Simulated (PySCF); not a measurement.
# C₅H₆O: runs on many settings, part 2 of 2

PySCF 2.14.0. Atoms count from 0.

### 6 J couplings: PBE0/6-31++G**

The job: settings as JSON, then the geometry in Å.

```
{"job": {"kind": "j", "xc": "PBE0", "basis": "6-31++G**"}, "charge": 0, "multiplicity": 1}
C      3.066760    -0.346287     1.209615
C      1.933788    -0.165205     0.854664
C      0.602690     0.087900     0.469714
C     -0.023464    -0.678274    -0.427205
O     -1.286510    -0.562527    -0.891685
C     -2.073222     0.490943    -0.387272
H      4.056934    -0.516284     1.509582
H      0.129141     0.934572     0.946214
H      0.471541    -1.521253    -0.890488
H     -3.040163     0.409084    -0.880318
H     -2.208608     0.402169     0.695488
H     -1.627690     1.464475    -0.616523
```

Method: PBE0/6-31++G** indirect spin-spin coupling, non-relativistic, gas phase.

The program printed:

```text
coarse grid: 10240 points
cycle   1  E = -268.9489294861  dE =  8.810e-01  |g| = 4.878e-01  |ddm| = 5.132e+01
cycle   2  E = -268.9279824170  dE =  2.095e-02  |g| = 6.018e-01  |ddm| = 2.897e+00
cycle   3  E = -269.0016794087  dE = -7.370e-02  |g| = 1.080e-01  |ddm| = 1.150e+00
cycle   4  E = -269.0038002258  dE = -2.121e-03  |g| = 4.130e-02  |ddm| = 2.788e-01
cycle   5  E = -269.0041539347  dE = -3.537e-04  |g| = 1.948e-02  |ddm| = 6.779e-02
cycle   6  E = -269.0042461405  dE = -9.221e-05  |g| = 3.331e-03  |ddm| = 3.031e-02
cycle   7  E = -269.0042479517  dE = -1.811e-06  |g| = 2.152e-03  |ddm| = 8.315e-03
final grid: 99480 points
cycle   8  E = -268.9530097920  dE = -2.462e-05  |g| = 1.135e-02  |ddm| = 3.003e-01
cycle   9  E = -268.9529633239  dE =  4.647e-05  |g| = 1.880e-02  |ddm| = 3.665e-02
cycle  10  E = -268.9530372107  dE = -7.389e-05  |g| = 1.982e-03  |ddm| = 2.039e-02
cycle  11  E = -268.9530382466  dE = -1.036e-06  |g| = 2.569e-04  |ddm| = 3.514e-03
cycle  12  E = -268.9530382598  dE = -1.325e-08  |g| = 1.361e-04  |ddm| = 8.562e-04
cycle  13  E = -268.9530382640  dE = -4.188e-09  |g| = 4.890e-05  |ddm| = 2.360e-04
cycle  14  E = -268.9530382645  dE = -5.043e-10  |g| = 2.033e-05  |ddm| = 8.718e-05
converged SCF energy = -268.9530382645

Indirect spin-spin couplings (Hz)
  i      j    bonds     total        FC       PSO       DSO        SD
  0 C    1 C    1    179.824   174.956     4.777     0.091         -
  0 C    2 C    2      5.827     6.270    -0.299    -0.144         -
  0 C    3 C    3      8.695     9.548    -0.783    -0.070         -
  0 C    4 O    4     -1.010    -1.083     0.035     0.038         -
  0 C    5 C    5     -0.165    -0.171     0.061    -0.055         -
  0 C    6 H    1    241.457   242.596    -1.623     0.484         -
  0 C    7 H    3      7.032     6.883     0.606    -0.456         -
  0 C    8 H    4     -2.532    -2.258    -0.137    -0.137         -
  0 C   10 H    6      0.471     0.457     0.181    -0.167         -
  0 C   11 H    6      0.470     0.457     0.181    -0.167         -
  1 C    2 C    1    104.951   106.887    -2.176     0.240         -
  1 C    3 C    2     -1.215    -1.458     0.236     0.007         -
  1 C    4 O    3     -0.764    -0.716    -0.085     0.037         -
  1 C    5 C    4      0.400     0.412     0.033    -0.045         -
  1 C    6 H    2     34.827    31.482     4.564    -1.219         -
  1 C    7 H    2     -6.893    -6.495    -0.190    -0.207         -
  1 C    8 H    3      6.308     6.203    -0.009     0.113         -
  1 C    9 H    5     -0.259    -0.186     0.204    -0.277         -
  1 C   10 H    5     -0.537    -0.519     0.079    -0.098         -
  1 C   11 H    5     -0.539    -0.520     0.079    -0.098         -
  2 C    3 C    1     96.729   103.467    -6.980     0.241         -
  2 C    4 O    2      1.860    -0.285     2.115     0.030         -
  2 C    5 C    3      4.723     4.771    -0.062     0.015         -
  2 C    6 H    3      6.546     6.778     0.263    -0.494         -
  2 C    7 H    1    172.076   170.432     0.656     0.987         -
  2 C    8 H    2      2.643     3.823    -0.771    -0.409         -
  2 C   10 H    4      0.862     0.843    -0.154     0.173         -
  2 C   11 H    4      0.859     0.840    -0.154     0.174         -
  3 C    4 O    1     14.015     9.507     4.643    -0.135         -
  3 C    5 C    2     -2.114    -1.743    -0.311    -0.060         -
  3 C    6 H    4     -5.016    -4.602    -0.142    -0.272         -
  3 C    7 H    2     -8.551    -7.093    -1.084    -0.374         -
  3 C    8 H    1    196.875   196.113    -0.266     1.028         -
  3 C    9 H    3      8.575     8.943     0.271    -0.639         -
  3 C   10 H    3      0.875     1.085    -0.115    -0.094         -
  3 C   11 H    3      0.875     1.084    -0.115    -0.094         -
  4 O    5 C    1     10.798    11.448    -0.535    -0.115         -
  4 O    6 H    5      0.689     0.539     0.019     0.130         -
  4 O    7 H    3     -1.204    -1.568     0.290     0.074         -
  4 O    8 H    2    -18.787   -19.244     0.335     0.122         -
  4 O    9 H    2    -10.338    -9.875    -0.546     0.083         -
  4 O   10 H    2     -1.187    -0.705    -0.623     0.141         -
  4 O   11 H    2     -1.187    -0.705    -0.623     0.141         -
  5 C    7 H    4      0.597     0.483    -0.181     0.294         -
  5 C    8 H    3      6.477     6.786     0.356    -0.665         -
  5 C    9 H    1    158.326   157.400     0.216     0.710         -
  5 C   10 H    1    151.865   150.882     0.219     0.764         -
  5 C   11 H    1    151.976   150.994     0.218     0.764         -
  6 H    7 H    4     -4.457    -3.912     1.043    -1.588         -
  6 H    8 H    5      0.924     1.330     0.343    -0.749         -
  6 H    9 H    7     -0.344    -0.052     0.534    -0.826         -
  6 H   10 H    7     -0.506    -0.268     0.411    -0.649         -
  6 H   11 H    7     -0.506    -0.268     0.411    -0.649         -
  7 H    8 H    3     12.031    13.406     1.840    -3.214         -
  7 H    9 H    5     -0.590    -0.189     0.858    -1.259         -
  8 H    9 H    4     -0.961    -0.331     1.458    -2.088         -
  8 H   10 H    4     -1.346    -0.647     1.288    -1.987         -
  8 H   11 H    4     -1.345    -0.646     1.288    -1.987         -
  9 H   10 H    2    -14.523   -13.836     1.943    -2.631         -
  9 H   11 H    2    -14.451   -13.761     1.947    -2.638         -
 10 H   11 H    2    -12.572   -11.997     1.874    -2.449         -
```

It took 20 s on 1 thread of Arm Neoverse N1, shared host; peak memory 0.66 GiB.

This basis has no tight s functions, so the Fermi-contact terms are rough.

A choice of the couplings up to four bonds, sorted by the number of bonds, with means over like pairs; isotopes 13C, 1H, 17O:

| pair | bonds | J (Hz) | Fermi contact (Hz) | dihedral (°) |
| --- | --- | --- | --- | --- |
| C0–H6 | 1 | 241.5 | 242.6 | – |
| C3–H8 | 1 | 196.9 | 196.1 | – |
| C0–C1 | 1 | 179.8 | 175.0 | – |
| C2–H7 | 1 | 172.1 | 170.4 | – |
| C5–H9 | 1 | 154.1 | 153.1 | – |
| C1–C2 | 1 | 105.0 | 106.9 | – |
| C2–C3 | 1 | 96.7 | 103.5 | – |
| C3–O4 | 1 | 14.0 | 9.5 | – |
| O4–C5 | 1 | 10.8 | 11.4 | – |
| C1–H6 | 2 | 34.8 | 31.5 | – |
| O4–H8 | 2 | -18.8 | -19.2 | – |
| H9–H10 | 2 | -13.8 | -13.2 | – |
| C3–H7 | 2 | -8.6 | -7.1 | – |
| C1–H7 | 2 | -6.9 | -6.5 | – |
| C0–C2 | 2 | 5.8 | 6.3 | – |
| O4–H9 | 2 | -4.2 | -3.8 | – |
| C2–H8 | 2 | 2.6 | 3.8 | – |
| C3–C5 | 2 | -2.1 | -1.7 | – |
| H7–H8 | 3 | 12.0 | 13.4 | -180 |
| C0–C3 | 3 | 8.7 | 9.5 | – |
| C0–H7 | 3 | 7.0 | 6.9 | – |
| C2–H6 | 3 | 6.5 | 6.8 | – |
| C5–H8 | 3 | 6.5 | 6.8 | -180 |
| C1–H8 | 3 | 6.3 | 6.2 | 0 |
| C2–C5 | 3 | 4.7 | 4.8 | 0 |
| C3–H9 | 3 | 3.4 | 3.7 | – |
| O4–H7 | 3 | -1.2 | -1.6 | 0 |
| C3–H6 | 4 | -5.0 | -4.6 | – |
| H6–H7 | 4 | -4.5 | -3.9 | – |
| C0–H8 | 4 | -2.5 | -2.3 | – |
| H8–H9 | 4 | -1.2 | -0.5 | – |
| C0–O4 | 4 | -1.0 | -1.1 | – |

Means hide unlike values in this fixed geometry: O4–H9 from -10.3 to -1.2 Hz; C3–H9 from 0.9 to 8.6 Hz. They hold only if the pairs exchange fast.

The spin-dipole term was not solved, so all couplings lack that part.

The response was solved for the nuclei of C, H alone, so couplings that need other nuclei can be missing.

Quadrupole couplings from the field gradients of the same density:

| atom | isotope | eQq/h (MHz) | η |
| --- | --- | --- | --- |
| O4 | 17O | -9.920 | 0.62 |

Joined with the shifts from before (PBE0/pcSseg-1, unscaled), the couplings predict the line list below for 500 MHz.

¹H NMR δ 7.24 (dq, J = 12.0, 1.2 Hz, 1H), 4.69 (dd, J = 12.0, 4.5 Hz, 1H), 3.69 (d, J = 1.2 Hz, 3H), 2.40 (d, J = 4.5 Hz, 1H).

### 7 Side by side: electronic excitations

Excitations and ground-state properties, with basis size and wall time:

| run | lowest singlet (eV) | brightest (eV) | f | gap (eV) | α (Å³) | μ (D) | functions | time |
| --- | --- | --- | --- | --- | --- | --- | --- | --- |
| PBE0/def2-SVPD | 5.59 | 5.59 | 0.376 | 6.11 | 10.05 | 1.64 | 171 | 31 s |
| B3LYP/def2-TZVP | 5.67 | 5.75 | 0.419 | 5.69 | 9.81 | 1.68 | 222 | 34 s |

### 8 What came out

The summary covers parts 1 to 2.

| quantity | value |
| --- | --- |
| ¹³C shifts against TMS (PBE0/pcSseg-1) | 169.7, 86.1, 84.8, 84.3, 55.8 ppm |
| ¹H shifts against TMS (PBE0/pcSseg-1, means over atoms taken as alike) | 7.24, 4.69, 3.69, 2.40 ppm |
| ¹⁷O shifts against H2O (PBE0/pcSseg-1) | 131.4 ppm |
| potential on the surface of density 0.002 e/bohr³, 1st and 99th percentile | -1.00 V and 1.20 V |
| lowest singlet (PBE0/def2-SVPD) | 5.59 eV (222 nm), f = 0.376 |
| lowest triplet | 3.51 eV |
| largest coupling of the table (PBE0/6-31++G**) | ¹J(C,H) C0–H6, 241.5 Hz |
| range of the lowest singlet | 5.59 to 5.67 eV |
| property runs in this session | 5, of which 0 failed and 1 gave unsound results |

What this shows: Single values in the summary come from the first sound run of each kind (PBE0/pcSseg-1; PBE0/def2-SVPD; PBE0/6-31++G**), which need not be the best level. C3 (alkene carbon bearing oxygen) lies farthest downfield among carbon, at 169.7 ppm; an sp2 carbon further deshielded by the attached heteroatom. H8 (hydrogen on an alkene carbon bearing oxygen) lies farthest downfield among hydrogen, at 7.24 ppm; olefinic region. At PBE0/pcSseg-1: The widest tensor belongs to C1: span 297 ppm, with a paramagnetic part of -147 ppm. The lowest singlet, at 5.59 eV, is HOMO→LUMO 0.89 and is bright. The lowest triplet lies 2.08 eV below the lowest singlet (triplets in Tamm-Dancoff, singlets in full TDDFT). In the run at PBE0/6-31++G**, the largest coupling of the table is C0–H6, 241.5 Hz, of which the Fermi-contact term gives 242.6 Hz. Couplings across rotatable bonds belong to this one conformer; where others are populated, the observed values are averages. The lowest singlet runs from 5.59 eV (PBE0/def2-SVPD) to 5.67 eV (B3LYP/def2-TZVP), while the orbital gap spans 5.69 to 6.11 eV. Some runs use the Tamm-Dancoff approximation and others full TDDFT, which shifts states apart from functional and basis. The lowest state need not be the same one in every run. The runs solved for a few states only, so the brightest column depends on that window. Couplings from bases without tight functions are rough.
